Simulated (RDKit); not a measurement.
# One shape, several levels: CH5NSi (SMILES C1N[SiH2]1)

Aim: a comparison of 3 runs (MMFF94, UFF, extended Hückel) of CH5NSi. 

The results are computed with RDKit 2026.09.1.

2 further runs of the same task are left out: 2 set aside as unsound or not needed.

**1. The structure to begin with**

The species is CH5NSi (8 atoms), meant as a singlet with charge 0. SMILES: `C1N[SiH2]1`. The shape is that of a GFN2-xTB optimisation.

Bond lengths: C1–N2 1.483 Å, C1–Si3 1.866 Å, N2–Si3 1.726 Å, C1–H4 1.083 Å, C1–H5 1.084 Å, N2–H6 1.008 Å, Si3–H7 1.454 Å, Si3–H8 1.447 Å. Some angles: C1–N2–Si3 70.6°, N2–C1–Si3 60.8°, C1–Si3–N2 48.6°, C1–N2–H6 118.1°, Si3–N2–H6 130.4°, N2–C1–H4 112.4°, N2–C1–H5 117.1°, Si3–C1–H4 123.1°, Si3–C1–H5 120.3°, C1–Si3–H7 117.3°.

**2. The energy at MMFF94 (run 1)**

The input, mol.sdf:

```

     RDKit          3D

  8  8  0  0  0  0  0  0  0  0999 V2000
   -0.6015    0.3265   -0.6374 C   0  0  0  0  0  0  0  0  0  0  0  0
   -0.3014    0.5566    0.7968 N   0  0  0  0  0  0  0  0  0  0  0  0
    0.6175   -0.7896    0.2290 Si  0  0  0  0  0  4  0  0  0  0  0  0
   -1.6360    0.0545   -0.8048 H   0  0  0  0  0  0  0  0  0  0  0  0
   -0.2549    1.0746   -1.3405 H   0  0  0  0  0  0  0  0  0  0  0  0
   -0.0044    1.4776    1.0773 H   0  0  0  0  0  0  0  0  0  0  0  0
    2.0149   -0.6780   -0.1577 H   0  0  0  0  0  0  0  0  0  0  0  0
    0.1658   -2.0223    0.8372 H   0  0  0  0  0  0  0  0  0  0  0  0
  2  1  1  0
  3  2  1  0
  3  1  1  0
  4  1  1  0
  5  1  1  0
  6  2  1  0
  7  3  1  0
  8  3  1  0
M  END
$$$$
```

The input, run.py:

```python
# MMFF94 energy with RDKit
import json
import numpy as np
from rdkit import Chem
from rdkit.Chem import AllChem

m = Chem.MolFromMolFile("mol.sdf", removeHs=False)
symbols = [a.GetSymbol() for a in m.GetAtoms()]
start = m.GetConformer().GetPositions().copy()

props = AllChem.MMFFGetMoleculeProperties(m, mmffVariant="MMFF94")
ff = AllChem.MMFFGetMoleculeForceField(m, props)
e = ff.CalcEnergy()
g = np.array(ff.CalcGrad()).reshape(-1, 3)
print(f"MMFF94 energy {e:.5f} kcal/mol, gradient norm {np.linalg.norm(g):.4f} kcal/mol/angstrom")
print("atom  type  charge   gradient")
for i, a in enumerate(symbols):
    print(f"{a:<2}{i + 1:<3} {props.GetMMFFAtomType(i):4d} {props.GetMMFFPartialCharge(i):8.4f}  " + " ".join(f"{c:9.4f}" for c in g[i]))
names = ["Bond", "Angle", "StretchBend", "Oop", "Torsion", "VdW", "Ele"]
terms = []
for name in names:
    for other in names:
        getattr(props, f"SetMMFF{other}Term")(other == name)
    terms.append(AllChem.MMFFGetMoleculeForceField(m, props).CalcEnergy())
    print(f"{name:<12} {terms[-1]:11.5f} kcal/mol")
json.dump(dict(symbols=symbols, start=start.tolist(), energy=e, gradient=g.tolist(), charges_other=[props.GetMMFFPartialCharge(i) for i in range(len(symbols))], atom_types=[str(props.GetMMFFAtomType(i)) for i in range(len(symbols))], energy_term_names=names, energy_terms=terms), open("results.json", "w"))
```

On the command line:

```console
$ python run.py
```

Standard output:

```text
MMFF94 energy 5.09518 kcal/mol, gradient norm 90.4546 kcal/mol/angstrom
atom  type  charge   gradient
C 1     22  -0.2310    -6.4829   -7.7360  -25.8684
N 2      8  -0.8650     6.7144   51.2848   22.2599
Si3     19   0.9360    29.9755  -46.0256   -4.6957
H 4      5   0.1000    -0.5757    7.9003   -0.1012
H 5      5   0.1000    -7.0327    0.6453   -2.8439
H 6     23   0.3600   -22.5057   -3.6740   13.9504
H 7      5  -0.2000    -8.1514  -11.3386    1.9965
H 8      5  -0.2000     8.0586    8.9439   -4.6976
Bond             0.87939 kcal/mol
Angle            9.37679 kcal/mol
StretchBend      1.11562 kcal/mol
Oop              0.00000 kcal/mol
Torsion          3.42922 kcal/mol
VdW             -0.09217 kcal/mol
Ele             -9.61366 kcal/mol
```

It took 0.24 s on 1 thread of Arm Neoverse V1, shared host.

**3. The energy at UFF (run 2)**

mol.sdf is that of step 2.

The input, run.py:

```python
# UFF energy with RDKit
import json
import numpy as np
from rdkit import Chem
from rdkit.Chem import AllChem

m = Chem.MolFromMolFile("mol.sdf", removeHs=False)
symbols = [a.GetSymbol() for a in m.GetAtoms()]
start = m.GetConformer().GetPositions().copy()

ff = AllChem.UFFGetMoleculeForceField(m)
e = ff.CalcEnergy()
g = np.array(ff.CalcGrad()).reshape(-1, 3)
print(f"UFF energy {e:.5f} kcal/mol, gradient norm {np.linalg.norm(g):.4f} kcal/mol/angstrom")
json.dump(dict(symbols=symbols, start=start.tolist(), energy=e, gradient=g.tolist()), open("results.json", "w"))
```

On the command line:

```console
$ python run.py
```

Standard output:

```text
UFF energy 259.24808 kcal/mol, gradient norm 165.6158 kcal/mol/angstrom
```

Wall time 0.22 s (1 thread of Arm Neoverse V1, shared host).

**4. Energy and one-electron properties at extended Hückel (run 3)**

The input, mol.xyz:

```xyz
8

C     -0.601480     0.326470    -0.637400
N     -0.301430     0.556650     0.796820
Si     0.617540    -0.789630     0.229040
H     -1.636050     0.054530    -0.804830
H     -0.254880     1.074640    -1.340490
H     -0.004380     1.477640     1.077330
H      2.014880    -0.678010    -0.157650
H      0.165810    -2.022310     0.837180
```

The input, ff.py:

```python
import json
import numpy as np
from rdkit import Chem
from rdkit.Chem import AllChem
from rdkit.Chem import rdDetermineBonds
from rdkit.Chem import rdEHTTools

m = Chem.MolFromXYZFile("mol.xyz")
symbols = [a.GetSymbol() for a in m.GetAtoms()]
start = m.GetConformer().GetPositions().copy()

ok, res = rdEHTTools.RunMol(m, keepOverlapAndHamiltonianMatrices=True)
if not ok:
    raise RuntimeError("the extended Hueckel run failed")
eps = np.array(res.GetOrbitalEnergies())
nel = res.numElectrons
homo = (nel + 1) // 2 - 1
print(f"{res.numOrbitals} orbitals, {nel} valence electrons, sum of one-electron energies {res.totalEnergy:.4f} eV")
for i in range(max(0, homo - 5), min(len(eps), homo + 4)):
    print(f"{i + 1:4d} {eps[i]:10.4f} eV", "(HOMO)" if i == homo else "(LUMO)" if i == homo + 1 else "")
q = np.array(res.GetAtomicCharges())
print("Mulliken charges:", " ".join(f"{a}{i + 1}={c:+.3f}" for i, (a, c) in enumerate(zip(symbols, q))))
op = res.GetReducedOverlapPopulationMatrix()
pairs = [(k, i, op[i * (i + 1) // 2 + k]) for i in range(len(symbols)) for k in range(i) if abs(op[i * (i + 1) // 2 + k]) > 0.1]
print("reduced overlap populations above 0.1")
for k, i, p in pairs:
    print(f"  {symbols[k]}{k + 1}-{symbols[i]}{i + 1} {p:7.3f}")
json.dump(dict(symbols=symbols, start=start.tolist(), energy=res.totalEnergy * 23.060548, homo=eps[homo], lumo=eps[homo + 1] if homo + 1 < len(eps) else None, orbital_energies=eps.round(4).tolist(), charges_mulliken=q.tolist(), bond_orders=[[k + 1, i + 1, round(p, 4)] for k, i, p in pairs], nel=nel), open("results.json", "w"))
```

On the command line:

```console
$ python ff.py
```

Standard output:

```text
17 orbitals, 18 valence electrons, sum of one-electron energies -316.7370 eV
   4   -16.3680 eV
   5   -15.6715 eV
   6   -14.9749 eV
   7   -14.3591 eV
   8   -13.4005 eV
   9   -12.2276 eV (HOMO)
  10    -4.6916 eV (LUMO)
  11     1.9830 eV
  12     5.8054 eV
Mulliken charges: C1=-0.164 N2=-0.979 Si3=+1.223 H4=+0.022 H5=+0.031 H6=+0.235 H7=-0.179 H8=-0.190
reduced overlap populations above 0.1
  C1-N2   0.602
  C1-Si3   0.543
  N2-Si3   0.490
  C1-H4   0.805
  C1-H5   0.795
  N2-H6   0.735
  Si3-H7   0.748
  Si3-H8   0.756
```

Run time: 0.26 s. Hardware: 1 thread of Arm Neoverse V1, shared host.

Atomic charges (e):

```tsv
atom	Mulliken
C1	-0.164
N2	-0.979
Si3	+1.223
H4	+0.022
H5	+0.031
H6	+0.235
H7	-0.179
H8	-0.190
```

**5. The series**

```tsv
run	level	task	energy (Eh)	largest force (eV/Å)	wall time
1	MMFF94	energy	0.008120	2.442	0.24 s
2	UFF	energy	0.413138	4.869	0.22 s
3	extended Hückel	properties	-11.639871	–	0.26 s
```

**6. Summary of results**

```
                      quantity         value
run 3: sum of orbital energies  -11.63987 Eh
            run 3: HOMO energy     -12.23 eV
            run 3: LUMO energy      -4.69 eV
          run 3: HOMO–LUMO gap       7.54 eV
```

Force-field and semi-empirical energies have zeros of their own, so their totals don't compare. All runs together took 0.72 s, the longest 0.26 s.
